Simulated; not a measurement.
# Molecular dynamics of BH3O

Input file:

```yaml
crystal:
  periodic: [false, false, false]
  atoms:
    - { symbol: B, position_ang: [-0.017573, -0.02408, 0.010175] }
    - { symbol: O, position_ang: [-0.001946, -0.108707, 1.350246] }
    - { symbol: H, position_ang: [-0.878681, -0.17545, 1.7468] }
    - { symbol: H, position_ang: [1.051462, 0.061206, -0.538673] }
    - { symbol: H, position_ang: [-1.062762, -0.03437, -0.601448] }
basis:
  gaussian: { orbitals: def2-SVP }
hamiltonian:
  xc: cam_b3lyp
  dispersion: d4
md:
  timestep: 0.25
  n_steps: 250
  ensemble: nvt_langevin
  temperature: 2000.0
  initial_velocities: maxwell_boltzmann
  seed: 633369
  friction: 0.001
```

Command:

```bash
$ dft run input.yaml --threads 1 --pin off --max-ram 2048MiB --backend cpu --events-out ev --progress --plain --runs-dir out
```

It starts from a relaxed structure.

Output, in part (one step line in 3, the closing report, with atoms numbered from 0):

```
md step     0: t =     0.00 fs  T =  1600.0 K  F+E_penalty+E_count = -2769.71179238 eV  E_kin = 1.034080 eV  (21 SCF iters)
md step     3: t =     0.75 fs  T =  1455.3 K  F+E_penalty+E_count = -2769.63702863 eV  E_kin = 0.940536 eV  (23 SCF iters)
md step     6: t =     1.50 fs  T =  1207.4 K  F+E_penalty+E_count = -2769.47920231 eV  E_kin = 0.780365 eV  (23 SCF iters)
md step     9: t =     2.25 fs  T =  1064.4 K  F+E_penalty+E_count = -2769.37327884 eV  E_kin = 0.687932 eV  (23 SCF iters)
md step    12: t =     3.00 fs  T =  1037.7 K  F+E_penalty+E_count = -2769.34449626 eV  E_kin = 0.670654 eV  (24 SCF iters)
md step    15: t =     3.75 fs  T =   978.7 K  F+E_penalty+E_count = -2769.29294789 eV  E_kin = 0.632564 eV  (24 SCF iters)
md step    18: t =     4.50 fs  T =   897.0 K  F+E_penalty+E_count = -2769.19440687 eV  E_kin = 0.579753 eV  (22 SCF iters)
md step    21: t =     5.25 fs  T =   744.6 K  F+E_penalty+E_count = -2769.10032292 eV  E_kin = 0.481248 eV  (23 SCF iters)
md step    24: t =     6.00 fs  T =   651.2 K  F+E_penalty+E_count = -2769.05954353 eV  E_kin = 0.420878 eV  (21 SCF iters)
md step    27: t =     6.75 fs  T =   669.7 K  F+E_penalty+E_count = -2769.08212826 eV  E_kin = 0.432843 eV  (21 SCF iters)
md step    30: t =     7.50 fs  T =   771.2 K  F+E_penalty+E_count = -2769.14146714 eV  E_kin = 0.498459 eV  (24 SCF iters)
md step    33: t =     8.25 fs  T =   846.6 K  F+E_penalty+E_count = -2769.19138514 eV  E_kin = 0.547129 eV  (22 SCF iters)
md step    36: t =     9.00 fs  T =   828.3 K  F+E_penalty+E_count = -2769.18403890 eV  E_kin = 0.535320 eV  (22 SCF iters)
md step    39: t =     9.75 fs  T =   764.4 K  F+E_penalty+E_count = -2769.12327449 eV  E_kin = 0.494026 eV  (22 SCF iters)
md step    42: t =    10.50 fs  T =   726.9 K  F+E_penalty+E_count = -2769.09467463 eV  E_kin = 0.469823 eV  (24 SCF iters)
md step    45: t =    11.25 fs  T =   957.8 K  F+E_penalty+E_count = -2769.22689215 eV  E_kin = 0.619055 eV  (24 SCF iters)
md step    48: t =    12.00 fs  T =  1338.9 K  F+E_penalty+E_count = -2769.44441442 eV  E_kin = 0.865318 eV  (22 SCF iters)
md step    51: t =    12.75 fs  T =  1572.1 K  F+E_penalty+E_count = -2769.56638198 eV  E_kin = 1.016054 eV  (22 SCF iters)
md step    54: t =    13.50 fs  T =  1545.8 K  F+E_penalty+E_count = -2769.54163546 eV  E_kin = 0.999054 eV  (23 SCF iters)
md step    57: t =    14.25 fs  T =  1415.3 K  F+E_penalty+E_count = -2769.43591071 eV  E_kin = 0.914697 eV  (22 SCF iters)
md step    60: t =    15.00 fs  T =  1247.5 K  F+E_penalty+E_count = -2769.33314707 eV  E_kin = 0.806240 eV  (24 SCF iters)
md step    63: t =    15.75 fs  T =  1220.3 K  F+E_penalty+E_count = -2769.28495616 eV  E_kin = 0.788650 eV  (24 SCF iters)
md step    66: t =    16.50 fs  T =  1211.9 K  F+E_penalty+E_count = -2769.29726835 eV  E_kin = 0.783223 eV  (24 SCF iters)
md step    69: t =    17.25 fs  T =  1278.4 K  F+E_penalty+E_count = -2769.33527755 eV  E_kin = 0.826238 eV  (23 SCF iters)
md step    72: t =    18.00 fs  T =  1243.3 K  F+E_penalty+E_count = -2769.31372958 eV  E_kin = 0.803516 eV  (22 SCF iters)
md step    75: t =    18.75 fs  T =  1058.4 K  F+E_penalty+E_count = -2769.19600695 eV  E_kin = 0.684033 eV  (22 SCF iters)
md step    78: t =    19.50 fs  T =   915.3 K  F+E_penalty+E_count = -2769.11794823 eV  E_kin = 0.591559 eV  (22 SCF iters)
md step    81: t =    20.25 fs  T =  1083.7 K  F+E_penalty+E_count = -2769.21902296 eV  E_kin = 0.700379 eV  (24 SCF iters)
md step    84: t =    21.00 fs  T =  1242.4 K  F+E_penalty+E_count = -2769.34568494 eV  E_kin = 0.802959 eV  (22 SCF iters)
md step    87: t =    21.75 fs  T =  1164.6 K  F+E_penalty+E_count = -2769.31111181 eV  E_kin = 0.752668 eV  (24 SCF iters)
md step    90: t =    22.50 fs  T =   944.8 K  F+E_penalty+E_count = -2769.18076032 eV  E_kin = 0.610641 eV  (24 SCF iters)
md step    93: t =    23.25 fs  T =   836.0 K  F+E_penalty+E_count = -2769.09426075 eV  E_kin = 0.540306 eV  (23 SCF iters)
md step    96: t =    24.00 fs  T =   885.7 K  F+E_penalty+E_count = -2769.13710401 eV  E_kin = 0.572436 eV  (24 SCF iters)
md step    99: t =    24.75 fs  T =  1127.8 K  F+E_penalty+E_count = -2769.30761885 eV  E_kin = 0.728881 eV  (23 SCF iters)
md step   102: t =    25.50 fs  T =  1439.0 K  F+E_penalty+E_count = -2769.51001372 eV  E_kin = 0.930003 eV  (23 SCF iters)
md step   105: t =    26.25 fs  T =  1626.9 K  F+E_penalty+E_count = -2769.61196943 eV  E_kin = 1.051447 eV  (23 SCF iters)
md step   108: t =    27.00 fs  T =  1542.6 K  F+E_penalty+E_count = -2769.53396929 eV  E_kin = 0.996978 eV  (23 SCF iters)
md step   111: t =    27.75 fs  T =  1265.7 K  F+E_penalty+E_count = -2769.35766669 eV  E_kin = 0.818018 eV  (22 SCF iters)
md step   114: t =    28.50 fs  T =  1112.9 K  F+E_penalty+E_count = -2769.25989333 eV  E_kin = 0.719238 eV  (24 SCF iters)
md step   117: t =    29.25 fs  T =  1112.6 K  F+E_penalty+E_count = -2769.26529016 eV  E_kin = 0.719057 eV  (22 SCF iters)
md step   120: t =    30.00 fs  T =  1091.0 K  F+E_penalty+E_count = -2769.24246824 eV  E_kin = 0.705135 eV  (23 SCF iters)
md step   123: t =    30.75 fs  T =   929.9 K  F+E_penalty+E_count = -2769.15532083 eV  E_kin = 0.600986 eV  (24 SCF iters)
md step   126: t =    31.50 fs  T =   865.5 K  F+E_penalty+E_count = -2769.07235699 eV  E_kin = 0.559355 eV  (24 SCF iters)
md step   129: t =    32.25 fs  T =   832.2 K  F+E_penalty+E_count = -2769.05589057 eV  E_kin = 0.537855 eV  (24 SCF iters)
md step   132: t =    33.00 fs  T =   941.0 K  F+E_penalty+E_count = -2769.11311622 eV  E_kin = 0.608189 eV  (24 SCF iters)
md step   135: t =    33.75 fs  T =  1113.2 K  F+E_penalty+E_count = -2769.21624684 eV  E_kin = 0.719464 eV  (24 SCF iters)
md step   138: t =    34.50 fs  T =  1257.1 K  F+E_penalty+E_count = -2769.29786149 eV  E_kin = 0.812453 eV  (22 SCF iters)
md step   141: t =    35.25 fs  T =  1202.1 K  F+E_penalty+E_count = -2769.27304600 eV  E_kin = 0.776908 eV  (22 SCF iters)
md step   144: t =    36.00 fs  T =  1000.2 K  F+E_penalty+E_count = -2769.12243213 eV  E_kin = 0.646408 eV  (22 SCF iters)
md step   147: t =    36.75 fs  T =   801.6 K  F+E_penalty+E_count = -2768.98724245 eV  E_kin = 0.518069 eV  (23 SCF iters)
md step   150: t =    37.50 fs  T =   926.2 K  F+E_penalty+E_count = -2769.05546032 eV  E_kin = 0.598576 eV  (24 SCF iters)
md step   153: t =    38.25 fs  T =  1320.7 K  F+E_penalty+E_count = -2769.27998946 eV  E_kin = 0.853570 eV  (22 SCF iters)
md step   156: t =    39.00 fs  T =  1588.5 K  F+E_penalty+E_count = -2769.43696986 eV  E_kin = 1.026651 eV  (23 SCF iters)
md step   159: t =    39.75 fs  T =  1495.6 K  F+E_penalty+E_count = -2769.42681021 eV  E_kin = 0.966595 eV  (23 SCF iters)
md step   162: t =    40.50 fs  T =  1343.2 K  F+E_penalty+E_count = -2769.31189050 eV  E_kin = 0.868138 eV  (23 SCF iters)
md step   165: t =    41.25 fs  T =  1147.0 K  F+E_penalty+E_count = -2769.18731243 eV  E_kin = 0.741301 eV  (24 SCF iters)
md step   168: t =    42.00 fs  T =  1094.6 K  F+E_penalty+E_count = -2769.12688096 eV  E_kin = 0.707457 eV  (24 SCF iters)
md step   171: t =    42.75 fs  T =  1175.0 K  F+E_penalty+E_count = -2769.15342556 eV  E_kin = 0.759409 eV  (24 SCF iters)
md step   174: t =    43.50 fs  T =  1257.6 K  F+E_penalty+E_count = -2769.23362420 eV  E_kin = 0.812800 eV  (23 SCF iters)
md step   177: t =    44.25 fs  T =  1356.0 K  F+E_penalty+E_count = -2769.29977914 eV  E_kin = 0.876413 eV  (23 SCF iters)
md step   180: t =    45.00 fs  T =  1315.7 K  F+E_penalty+E_count = -2769.28950552 eV  E_kin = 0.850344 eV  (22 SCF iters)
md step   183: t =    45.75 fs  T =  1281.2 K  F+E_penalty+E_count = -2769.27415882 eV  E_kin = 0.828031 eV  (22 SCF iters)
md step   186: t =    46.50 fs  T =  1497.3 K  F+E_penalty+E_count = -2769.37606228 eV  E_kin = 0.967682 eV  (22 SCF iters)
md step   189: t =    47.25 fs  T =  1770.1 K  F+E_penalty+E_count = -2769.50915014 eV  E_kin = 1.144030 eV  (22 SCF iters)
md step   192: t =    48.00 fs  T =  1682.0 K  F+E_penalty+E_count = -2769.49527378 eV  E_kin = 1.087072 eV  (22 SCF iters)
md step   195: t =    48.75 fs  T =  1443.8 K  F+E_penalty+E_count = -2769.34407144 eV  E_kin = 0.933110 eV  (24 SCF iters)
md step   198: t =    49.50 fs  T =  1190.1 K  F+E_penalty+E_count = -2769.18651137 eV  E_kin = 0.769136 eV  (24 SCF iters)
md step   201: t =    50.25 fs  T =  1115.6 K  F+E_penalty+E_count = -2769.14015995 eV  E_kin = 0.720989 eV  (24 SCF iters)
md step   204: t =    51.00 fs  T =  1165.2 K  F+E_penalty+E_count = -2769.22363882 eV  E_kin = 0.753098 eV  (24 SCF iters)
md step   207: t =    51.75 fs  T =  1407.3 K  F+E_penalty+E_count = -2769.36579148 eV  E_kin = 0.909555 eV  (24 SCF iters)
md step   210: t =    52.50 fs  T =  1550.0 K  F+E_penalty+E_count = -2769.45333040 eV  E_kin = 1.001759 eV  (24 SCF iters)
md step   213: t =    53.25 fs  T =  1487.4 K  F+E_penalty+E_count = -2769.39820169 eV  E_kin = 0.961310 eV  (22 SCF iters)
md step   216: t =    54.00 fs  T =  1320.0 K  F+E_penalty+E_count = -2769.23157148 eV  E_kin = 0.853103 eV  (24 SCF iters)
md step   219: t =    54.75 fs  T =  1101.0 K  F+E_penalty+E_count = -2769.13865830 eV  E_kin = 0.711602 eV  (24 SCF iters)
md step   222: t =    55.50 fs  T =  1218.9 K  F+E_penalty+E_count = -2769.19627158 eV  E_kin = 0.787768 eV  (23 SCF iters)
md step   225: t =    56.25 fs  T =  1311.4 K  F+E_penalty+E_count = -2769.27066432 eV  E_kin = 0.847538 eV  (23 SCF iters)
md step   228: t =    57.00 fs  T =  1314.0 K  F+E_penalty+E_count = -2769.26827280 eV  E_kin = 0.849221 eV  (24 SCF iters)
md step   231: t =    57.75 fs  T =  1325.5 K  F+E_penalty+E_count = -2769.23290663 eV  E_kin = 0.856669 eV  (24 SCF iters)
md step   234: t =    58.50 fs  T =  1269.5 K  F+E_penalty+E_count = -2769.23202585 eV  E_kin = 0.820489 eV  (24 SCF iters)
md step   237: t =    59.25 fs  T =  1368.5 K  F+E_penalty+E_count = -2769.29370598 eV  E_kin = 0.884443 eV  (22 SCF iters)
md step   240: t =    60.00 fs  T =  1513.6 K  F+E_penalty+E_count = -2769.38988596 eV  E_kin = 0.978248 eV  (24 SCF iters)
md step   243: t =    60.75 fs  T =  1661.2 K  F+E_penalty+E_count = -2769.45349719 eV  E_kin = 1.073628 eV  (23 SCF iters)
md step   246: t =    61.50 fs  T =  1588.3 K  F+E_penalty+E_count = -2769.41490072 eV  E_kin = 1.026532 eV  (23 SCF iters)
md step   249: t =    62.25 fs  T =  1313.2 K  F+E_penalty+E_count = -2769.25094121 eV  E_kin = 0.848690 eV  (22 SCF iters)
md step   250: t =    62.50 fs  T =  1199.0 K  F+E_penalty+E_count = -2769.18249733 eV  E_kin = 0.774882 eV  (23 SCF iters)
Total energy: -2769.18258284 eV, -101.7655828999 hartree
Atom 0 at     0.163601    -0.813431     0.307479 Å, force    -1.041467     2.003983     0.977022 eV/Å
Atom 1 at    -0.447534     0.267156     0.927056 Å, force     3.190316    -0.865737    -2.409368 eV/Å
Atom 2 at    -1.094673    -0.154410     1.405245 Å, force    -3.227823    -0.901280     2.167183 eV/Å
Atom 3 at     1.141954    -0.683902    -0.211278 Å, force     2.352222     0.967128    -1.285752 eV/Å
Atom 4 at    -0.182428    -1.913839     0.241533 Å, force    -1.273248    -1.204094     0.550915 eV/Å
Dipole moment:    -0.230523    -0.172228     0.159006 e Å
```

The run went to its last step. The mean temperature of the second half is 36 % below the set value. A run of 0.062 ps of so small a system gives no equilibrium averages.

The same pairs are bonded in the first frame and the last. Pairs count as bonded within 1.25 times the sum of covalent radii (0.12 Å more for H–H).

Last frame:

```xyz
5
Properties=species:S:1:pos:R:3
B 0.164 -0.813 0.307
O -0.448 0.267 0.927
H -1.095 -0.154 1.405
H 1.142 -0.684 -0.211
H -0.182 -1.914 0.241
```

Run time: 2.1 min on 1 thread of AMD EPYC 7R43 64-Core Processor (Zen 3) (shared host), peak memory 0.1 GiB.
